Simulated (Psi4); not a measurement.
# CH3Al (SMILES C[Al]), step by step, part 3 of 3

Psi4 1.11.

**6. The doublet anion: a geometry optimisation at UMP2/def2-SVPD (density fitting, density fitting for correlation) (run 5)**

Contents of input.inp:

```
memory 1.6 GB

molecule m {
  -1 2
  C     -0.142043    -0.062252     0.058455
  Al     1.579125     0.692060    -0.649878
  H     -0.243595    -1.139730    -0.168206
  H     -0.217792     0.045235     1.156342
  H     -1.023496     0.443741    -0.377043
  symmetry c1
}

set reference uhf
set geom_maxiter 50
set num_frozen_docc 6

e_tot = optimize('mp2/def2-SVPD')
```

The run is started by

```sh
$ psi4 -n 1 input.inp input.out
```

input.out:

```text
Psi4 1.11 release

gradient() will perform analytic gradient computation.
    For method 'MP2', SCF Algorithm Type (re)set to DISK_DF.

   => Loading Basis Set <=

    Name: DEF2-SVPD
    Role: ORBITAL
    Keyword: BASIS

         ---------------------------------------------------------
                                   SCF
                              UHF Reference
                        1 Threads,   1525 MiB Core
         ---------------------------------------------------------

  ==> Geometry <==

    Molecular point group: c1
    Full point group: C1

    Geometry (in Angstrom), charge = -1, multiplicity = 2:

       Center              X                  Y                   Z               Mass
    ------------   -----------------  -----------------  -----------------  -----------------
         C           -1.080173960367    -0.473392763756     0.444536852479    12.000000000000
         AL           0.640994039633     0.280919236244    -0.263796147521    26.981538530000
         H           -1.181725960367    -1.550870763756     0.217875852479     1.007825032230
         H           -1.155922960367    -0.365905763756     1.542423852479     1.007825032230
         H           -1.961626960367     0.032600236244     0.009038852479     1.007825032230

  Running in c1 symmetry.

  Rotational constants: A =      5.29455  B =      0.38139  C =      0.38139 [cm^-1]
  Rotational constants: A = 158726.67296  B =  11433.78424  C =  11433.78363 [MHz]
  Nuclear repulsion =   37.911645118230417

  Charge       = -1
  Multiplicity = 2
  Electrons    = 23
  Nalpha       = 12
  Nbeta        = 11

  ==> Algorithm <==

  SCF Algorithm Type is DISK_DF.
  DIIS enabled.
  MOM disabled.
  Fractional occupation disabled.
  Guess Type is SAD.
  Energy threshold   = 1.00e-10
  Density threshold  = 1.00e-10
  Integral threshold = 1.00e-12

  ==> Primary Basis <==

  Basis Set: DEF2-SVPD
    Blend: DEF2-SVPD
    Number of shells: 30
    Number of basis functions: 68
    Number of Cartesian functions: 72
    Spherical Harmonics?: true
    Max angular momentum: 2

   => Loading Basis Set <=

    Name: (DEF2-SVPD AUX)
    Role: JKFIT
    Keyword: DF_BASIS_SCF

  ==> Integral Setup <==

  ==> DiskDFJK: Density-Fitted J/K Matrices <==

    J tasked:                  Yes
    K tasked:                  Yes
    wK tasked:                  No
    Integrals threads:           1
    Memory [MiB]:             1144
    Algorithm:                Core
    Integral Cache:           SAVE
    Schwarz Cutoff:          1E-12
    Fitting Condition:       1E-10

   => Auxiliary Basis Set <=

  Basis Set: (DEF2-SVPD AUX)
    Blend: DEF2-UNIVERSAL-JKFIT
    Number of shells: 81
    Number of basis functions: 257
    Number of Cartesian functions: 304
    Spherical Harmonics?: true
    Max angular momentum: 4

  Minimum eigenvalue in the overlap matrix is 6.7689670856E-04.
  Reciprocal condition number of the overlap matrix is 9.1050861450E-05.
    Using symmetric orthogonalization.

  ==> Pre-Iterations <==

  SCF Guess: Superposition of Atomic Densities via on-the-fly atomic UHF (no occupation information).

   -------------------------
    Irrep   Nso     Nmo
   -------------------------
     A         68      68
   -------------------------
    Total      68      68
   -------------------------

  ==> Iterations <==

                           Total Energy        Delta E     RMS |[F,P]|

   @DF-UHF iter SAD:  -280.63174404477752   -2.80632e+02   0.00000e+00
   @DF-UHF iter   1:  -281.25043809705733   -6.18694e-01   5.98048e-03 DIIS/ADIIS
   @DF-UHF iter   2:  -281.34066007405761   -9.02220e-02   3.05037e-03 DIIS/ADIIS
   @DF-UHF iter   3:  -281.36584021803372   -2.51801e-02   4.37610e-04 DIIS/ADIIS
   @DF-UHF iter   4:  -281.36756534487336   -1.72513e-03   1.27094e-04 DIIS/ADIIS
   @DF-UHF iter   5:  -281.36777363483179   -2.08290e-04   4.74633e-05 DIIS
   @DF-UHF iter   6:  -281.36781899723758   -4.53624e-05   2.27219e-05 DIIS
   @DF-UHF iter   7:  -281.36783298651528   -1.39893e-05   1.15629e-05 DIIS
   @DF-UHF iter   8:  -281.36783751950264   -4.53299e-06   5.53321e-06 DIIS
   @DF-UHF iter   9:  -281.36783878726544   -1.26776e-06   4.21711e-06 DIIS
[... 26 lines of further cycles ...]
   @DF-UHF iter  36:  -281.36783535872701   -2.80238e-11   2.79212e-09 DIIS
   @DF-UHF iter  37:  -281.36783535873434   -7.33280e-12   2.50713e-09 DIIS
   @DF-UHF iter  38:  -281.36783535873593   -1.59162e-12   9.23937e-10 DIIS
   @DF-UHF iter  39:  -281.36783535873593    0.00000e+00   4.12382e-10 DIIS
   @DF-UHF iter  40:  -281.36783535873650   -5.68434e-13   3.12161e-10 DIIS
   @DF-UHF iter  41:  -281.36783535873661   -1.13687e-13   2.33687e-10 DIIS
   @DF-UHF iter  42:  -281.36783535873622    3.97904e-13   1.81257e-10 DIIS
   @DF-UHF iter  43:  -281.36783535873599    2.27374e-13   1.37455e-10 DIIS
   @DF-UHF iter  44:  -281.36783535873604   -5.68434e-14   1.01346e-10 DIIS
   @DF-UHF iter  45:  -281.36783535873622   -1.70530e-13   6.48742e-11 DIIS
  Energy and wave function converged.

  ==> Post-Iterations <==

   @Spin Contamination Metric:   4.184972367E-02
   @S^2 Expected:                7.500000000E-01
   @S^2 Observed:                7.918497237E-01
   @S   Expected:                5.000000000E-01
   @S   Observed:                5.000000000E-01

    Orbital Energies [Eh]
    ---------------------

    Alpha Occupied:

       1A    -58.222816     2A    -11.017733     3A     -4.653147
       4A     -2.972254     5A     -2.968073     6A     -2.965682
       7A     -0.723921     8A     -0.359494     9A     -0.358397
      10A     -0.285358    11A     -0.090280    12A      0.004557

    Alpha Virtual:

[... 21 lines left out ...]
    Final Occupation by Irrep:
[... 37 lines left out ...]
 Dipole X            :          3.1688566           -4.6249103           -1.4560537
[... 72 lines left out ...]
  MAX_MOGRAD_CONVERGENCE        => (empty)
[... 73 lines left out ...]
	For this residual convergence, default PCG convergence is:     1.00e-07
[... 125 lines left out ...]
	                                 ==> Convergence Check <==
[... 114 lines left out ...]
   @DF-UHF iter   1:  -281.36901924273161   -1.02075e-02   8.76417e-05 DIIS
[... 5 lines left out ...]
   @DF-UHF iter   7:  -281.36906994479210   -3.95127e-08   3.73892e-07 DIIS
[... 5 lines left out ...]
   @DF-UHF iter  13:  -281.36906995130869   -7.95808e-13   1.78413e-09 DIIS
[... 8 lines left out ...]
   @Spin Contamination Metric:   4.105496375E-02
[... 12 lines left out ...]
  @DF-UHF Final Energy:  -281.36906995130857
[... 31 lines left out ...]
 Dipole Y            :          1.4570880           -2.0901659           -0.6330779
[... 73 lines left out ...]
  MBIS_D_CONVERGENCE            => (empty)
[... 72 lines left out ...]
	For this energy convergence, default residual convergence is:     3.16e-07
[... 126 lines left out ...]
	Measures of convergence in internal coordinates in au.
[... 82 lines left out ...]
   @DF-UHF iter   2:  -281.36918021162387   -9.01832e-06   1.55456e-05 DIIS
[... 5 lines left out ...]
   @DF-UHF iter   8:  -281.36918414376157   -2.58513e-09   1.35851e-07 DIIS
[... 5 lines left out ...]
   @DF-UHF iter  14:  -281.36918414481784    1.70530e-13   4.86433e-10 DIIS
[... 8 lines left out ...]
   @S^2 Expected:                7.500000000E-01
[... 15 lines left out ...]
    Nuclear Repulsion Energy =             36.7973034389223770
[... 28 lines left out ...]
 Dipole Z            :         -1.4266930            1.9627675            0.5360746
[... 103 lines left out ...]
  PCG_CONVERGENCE               => (empty)
[... 74 lines left out ...]
	DF-SCS-MP2 Total Energy (a.u.)     :  -281.58631364179450
[... 98 lines left out ...]
	   Step    Total Energy     Delta E     Max Force     RMS Force      Max Disp      RMS Disp
[... 78 lines left out ...]
   @DF-UHF iter   3:  -281.36919726575530   -9.42168e-07   3.93729e-06 DIIS
[... 5 lines left out ...]
   @DF-UHF iter   9:  -281.36919777536525   -2.24475e-10   3.03323e-08 DIIS
[... 5 lines left out ...]
   @DF-UHF iter  15:  -281.36919777541323   -1.70530e-13   1.65942e-10 DIIS
[... 8 lines left out ...]
   @S^2 Observed:                7.907193747E-01
[... 15 lines left out ...]
    One-Electron Energy =                -467.0984729598648073
[... 69 lines left out ...]
  DIE_IF_NOT_CONVERGED          => (empty)
[... 84 lines left out ...]
  RMS_MOGRAD_CONVERGENCE        => (empty)
[... 52 lines left out ...]
	DF-SOS-MP2 Total Energy (a.u.)     :  -281.58860961078926
[... 99 lines left out ...]
	  Convergence Criteria     1.00e-06 *    3.00e-04 *             o    1.20e-03 *             o
[... 77 lines left out ...]
   @DF-UHF iter   4:  -281.36921239957115   -8.37151e-07   2.16674e-06 DIIS
[... 5 lines left out ...]
   @DF-UHF iter  10:  -281.36921259282138   -5.67866e-11   1.12390e-08 DIIS
[... 5 lines left out ...]
   @DF-UHF iter  16:  -281.36921259282593    1.13687e-13   1.41102e-10 DIIS
[... 5 lines left out ...]
   @DF-UHF iter  22:  -281.36921259282582    2.84217e-13   9.83156e-11 DIIS
[... 8 lines left out ...]
   @S   Observed:                5.000000000E-01
[... 15 lines left out ...]
    Total Energy =                       -281.3692125928258747
[... 94 lines left out ...]
  LS_THC_WEIGHTS_TOLERANCE      => (empty)
[... 74 lines left out ...]
	Warning: cc_lambda option is changed to TRUE
[... 38 lines left out ...]
	DF-MP2 Total Energy (a.u.)         :  -281.58185925297312
[... 170 lines left out ...]
   @DF-UHF iter   0:  -281.36926903168757   -2.81369e+02   1.01721e-04
[... 5 lines left out ...]
   @DF-UHF iter   6:  -281.36920837403341   -1.36926e-08   2.75416e-07 DIIS
[... 5 lines left out ...]
   @DF-UHF iter  12:  -281.36920837778291   -2.84217e-13   1.20387e-09 DIIS
[... 8 lines left out ...]
   @Spin Contamination Metric:   4.077859218E-02
[... 45 lines left out ...]
  @DF-UHF Final Energy:  -281.36920837778297
[... 31 lines left out ...]
 Dipole Y            :          1.5149731           -2.1453397           -0.6303666
[... 73 lines left out ...]
  MBIS_D_CONVERGENCE            => (empty)
[... 72 lines left out ...]
	For this energy convergence, default residual convergence is:     3.16e-07
[... 1 line left out ...]
 ==============================================================================
 ==============================================================================
 ==============================================================================

                       DF-MP2

 ==============================================================================
 ==============================================================================
 ==============================================================================

	MO spaces...

	 FC   AOCC   BOCC  AVIR   BVIR   FV
	------------------------------------------
	  6     6     5    56     57     0
	Reading DF integrals from disk ...
	Number of basis functions in the DF-HF basis: 257
	Number of basis functions in the DF-CC basis: 211

	Minimum required memory for amplitudes:      2.58 MB

	Computing DF-MP2 energy using SCF MOs (Canonical DF-MP2)...
	=======================================================================
	Nuclear Repulsion Energy (a.u.)    :    36.77620726717470
	DF-HF Energy (a.u.)                :  -281.36920837778297
	REF Energy (a.u.)                  :  -281.36920837778297
	Alpha-Alpha Contribution (a.u.)    :    -0.02388206236965
	Alpha-Beta Contribution (a.u.)     :    -0.16877964765306
	Beta-Beta Contribution (a.u.)      :    -0.01999420453392
	Scaled_SS Correlation Energy (a.u.):    -0.01462542230119
	Scaled_OS Correlation Energy (a.u.):    -0.20253557718367
	DF-SCS-MP2 Total Energy (a.u.)     :  -281.58636937726783
	DF-SOS-MP2 Total Energy (a.u.)     :  -281.58862191973196
	DF-SCS(N)-MP2 Total Energy (a.u.)  :  -281.44643060753327
	DF-MP2 Correlation Energy (a.u.)   :    -0.21265591455663
	DF-MP2 Total Energy (a.u.)         :  -281.58186429233962
	=======================================================================

	Computing unrelaxed response density matrices...

	Forming independent-pairs...
	Number of alpha independent-pairs:672
	Number of beta independent-pairs :627
	Computing the generalized Fock matrix (GFM)...
	Computing the orbital gradient...
	Forming effective orbital gradient...
	Solving orbital Z-vector equations...

	            PCG Solver
	   ------------------------------
	Iter     RMS Z Vector        RMS Residual
	----    ---------------    ---------------
	  1         1.06e-03         5.15e-04
	  2         4.20e-04         2.31e-04
	  3         4.32e-04         1.06e-04
[... 12 lines of this table left out ...]
	 16         6.79e-08         2.15e-08

	Computing the relaxed PDMs and GFM...

	total time  =          1 seconds =       0.02 minutes

	Forming Gamma^tilde...
	Backtransforming OPDM, TPDM, and GFM to the AO basis...

	total time  =          0 seconds =       0.00 minutes
    Molecular point group: c1
    Full point group: C1

    Geometry (in Bohr), charge = -1, multiplicity = 2:

       Center              X                  Y                   Z
    ------------   -----------------  -----------------  -----------------
         C           -2.116086727178    -0.998716508994     0.852319819200
         AL           1.254305755610     0.584124302533    -0.507254513727
         H           -2.381777894183    -3.035232591515     0.462664465993
         H           -2.243266822248    -0.730656228847     2.927300913055
         H           -3.759405041233     0.019232261504     0.041849931777

  -Total gradient:
     Atom            X                  Y                   Z
    ------   -----------------  -----------------  -----------------
       1       -0.000100549591    -0.000039441245     0.000042585353
       2        0.000052141315     0.000004689064    -0.000026181028
       3        0.000046291864     0.000007435696    -0.000022422323
       4       -0.000002748971     0.000015525044    -0.000004255128
       5        0.000004865383     0.000011791441     0.000010273125

    			-----------------------------------------

    			 OPTKING 3.0: for geometry optimizations

    			        with contributions from

    			-----------------------------------------

	                            ===> Fragment 1 <==

	 Z (Atomic Numbers)          Masses                          Geom
	       6.000000            12.000000         -2.11608673 -0.99871651  0.85231982
	      13.000000            26.981539          1.25430576  0.58412430 -0.50725451
	       1.000000             1.007825         -2.38177789 -3.03523259  0.46266447
	       1.000000             1.007825         -2.24326682 -0.73065623  2.92730091
	       1.000000             1.007825         -3.75940504  0.01923226  0.04184993

	 - Coordinate -           - BOHR/RAD -       - ANG/DEG -
	 R(1,2)           =         3.964010           2.097664
	 R(1,3)           =         2.090412           1.106198
	 R(1,4)           =         2.096086           1.109201
[... 18 lines of this table left out ...]
	 O(5,1,3,4)       =         1.062902          60.899825

	        --- Internal Coordinate Step in ANG or DEG, aJ/ANG or AJ/DEG ---
	-------------------------------------------------------------------------------
	           Coordinate      Previous         Force          Change          New
	           ----------      --------        ------          ------        ------
	               R(1,2)       2.09766       -0.00045       -0.00031       2.09735
	               R(1,3)       1.10620        0.00007        0.00001       1.10620
	               R(1,4)       1.10920        0.00002        0.00001       1.10921
[... 18 lines of this table left out ...]
	           O(5,1,3,4)      60.89982        0.00000        0.00232      60.90215
	-------------------------------------------------------------------------------

	                                 ==> Convergence Check <==

	Measures of convergence in internal coordinates in au.

	Criteria marked as inactive (o), active & met (*), and active & unmet ( ).

	----------------------------------------------------------------------------------------------
	   Step    Total Energy     Delta E     Max Force     RMS Force      Max Disp      RMS Disp
	----------------------------------------------------------------------------------------------
	  Convergence Criteria     1.00e-06 *    3.00e-04 *             o    1.20e-03 *             o
	----------------------------------------------------------------------------------------------
	     6    -281.58186429   -5.04e-06      5.52e-05 *    1.72e-05 o    7.52e-04 *    3.78e-04 o  ~
	----------------------------------------------------------------------------------------------

Next Geometry in Ang
	Fragment 1 (Ang)

	    C  -1.1196697731  -0.5286610348   0.4509253737
	   Al   0.6634543179   0.3093078402  -0.2682195017
	    H  -1.2607460515  -1.6063304820   0.2449823073
	    H  -1.1868064897  -0.3865926534   1.5489465321
	    H  -1.9891265901   0.0102383154   0.0220044381

    Final optimized geometry and variables:
    Molecular point group: c1
    Full point group: C1

    Geometry (in Angstrom), charge = -1, multiplicity = 2:

    C           -1.119784871824    -0.528498016479     0.451028224523
    AL           0.663750021081     0.309105269099    -0.268427528674
    H           -1.260382582479    -1.606175916512     0.244831491590
    H           -1.187085679786    -0.386646625140     1.549060931962
    H           -1.989391473499     0.010177274498     0.022146030164

    Psi4 run time: 0:00:10.28

[set-up sections that repeat, and orbital energies of the middle runs, are left out above]
```

Standard output:

```text
Optimizer: Optimization complete!
```

Wall time 11 s (1 thread of Intel Xeon 6975P-C (Granite Rapids), shared host); peak memory 0.66 GiB.

The path in brief:

```
step  energy from the first frame kept (eV)  largest force (eV/Å)
   0                                 0.0000                0.9169
   1                                -0.0383                0.2969
   2                                -0.0433                0.1302
   3                                -0.0442                0.0839
   4                                -0.0450                0.0310
   5                                -0.0451                0.0060
```

After the run. Bond lengths: C1–Al2 2.098 Å, C1–H3 1.106 Å, C1–H4 1.109 Å, C1–H5 1.109 Å. Angles: Al2–C1–H3 115.7°, Al2–C1–H4 109.9°, Al2–C1–H5 109.9°, H3–C1–H4 107.5°, H3–C1–H5 107.5°, H4–C1–H5 105.8°.

**7. Summary of results**

The summary covers parts 1 to 3.

| quantity | value |
| --- | --- |
| run 1, MP2/def2-SVPD: total energy at the end | -281.60149 Eh |
| run 1, MP2/def2-SVPD: correlation energy (6 core orbitals frozen) | -205.0 mEh |
| doublet cation, run 2: total energy | -281.32359 Eh |
| doublet cation, run 2: HOMO energy (Hartree–Fock orbitals) (highest over α and β) | -16.00 eV |
| doublet cation, run 2: LUMO energy (Hartree–Fock orbitals) (lowest over α and β) | -6.12 eV |
| doublet cation, run 2: correlation energy (6 core orbitals frozen) | -177.6 mEh |
| doublet cation, run 2: ⟨S²⟩ of the reference determinant | 0.781 |
| doublet cation, run 3: total energy at the end | -281.32552 Eh |
| doublet cation, run 3: HOMO energy (Hartree–Fock orbitals) (highest over α and β) | -15.90 eV |
| doublet cation, run 3: LUMO energy (Hartree–Fock orbitals) (lowest over α and β) | -6.05 eV |
| doublet cation, run 3: correlation energy (6 core orbitals frozen) | -177.9 mEh |
| doublet cation, run 3: ⟨S²⟩ of the reference determinant | 0.778 |
| doublet anion, run 4: total energy | -281.58021 Eh |
| doublet anion, run 4: HOMO energy (Hartree–Fock orbitals) (highest over α and β) | 0.12 eV |
| doublet anion, run 4: LUMO energy (Hartree–Fock orbitals) (lowest over α and β) | 5.85 eV |
| doublet anion, run 4: correlation energy (6 core orbitals frozen) | -212.4 mEh |
| doublet anion, run 4: ⟨S²⟩ of the reference determinant | 0.792 |
| doublet anion, run 5: total energy at the end | -281.58186 Eh |
| doublet anion, run 5: HOMO energy (Hartree–Fock orbitals) (highest over α and β) | 0.04 eV |
| doublet anion, run 5: LUMO energy (Hartree–Fock orbitals) (lowest over α and β) | 5.83 eV |
| doublet anion, run 5: correlation energy (6 core orbitals frozen) | -212.7 mEh |
| doublet anion, run 5: ⟨S²⟩ of the reference determinant | 0.791 |
| adiabatic electron affinity (to the doublet anion, no zero-point term) | -0.534 eV |
| adiabatic ionisation energy (to the doublet cation, no zero-point term) | 7.510 eV |

The adiabatic electron affinity (to the doublet anion, no zero-point term) is −0.53 eV (−51.5 kJ/mol). A negative value puts this state of the anion above the relaxed parent: the electron is not bound at this level, and such a value depends on the basis. The adiabatic ionisation energy (to the doublet cation, no zero-point term) is 7.51 eV (725 kJ/mol). The optimisation (run 1, MP2/def2-SVPD) took 3 steps and changed the energy by -0.006 eV. The optimisation (doublet cation, run 3) took 6 steps and changed the energy by -0.053 eV. The HOMO (doublet anion, run 4) lies at positive energy, 0.12 eV: the electron is unbound at this level or held by a compact basis; values depend on the basis.
